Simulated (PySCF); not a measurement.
SiH₄, SMILES [SiH4]. Atoms are numbered in the order given.

```xyz
5

Si     0.0000     0.0000     0.0000
H      0.8546    -0.8546    -0.8546
H     -0.8546    -0.8546     0.8546
H     -0.8546     0.8546    -0.8546
H      0.8546     0.8546     0.8546
```

Geometry optimised at B3LYP-D3(BJ)/def2-TZVPD. The isomer is the one that the SMILES or the coordinates give; other isomers of the formula were not compared.

Computed with M06-2X/def2-TZVPD (PySCF).

Mulliken values depend strongly on the basis, most of all with diffuse functions as here. ESP charges are fitted to the potential on shells at 1.4 to 2.0 van der Waals radii. Atomic charges (e):

```
atom  meta-Löwdin    IAO  ESP fit  Mulliken
----  -----------  -----  -------  --------
Si1          0.37   0.49      [?]      0.15
H2          -0.09  -0.12      [?]     -0.04
H3          -0.09  -0.12      [?]     -0.04
H4          -0.09  -0.12      [?]     -0.04
H5          -0.09  -0.12      [?]     -0.04
```

Problem. What belongs in the gaps? (The exact figures need the calculation; the answer reports its results.)

Solution. 
- Si1, ESP fit: 0.15
- H2, ESP fit: -0.04
- H3, ESP fit: -0.04
- H4, ESP fit: -0.04
- H5, ESP fit: -0.04
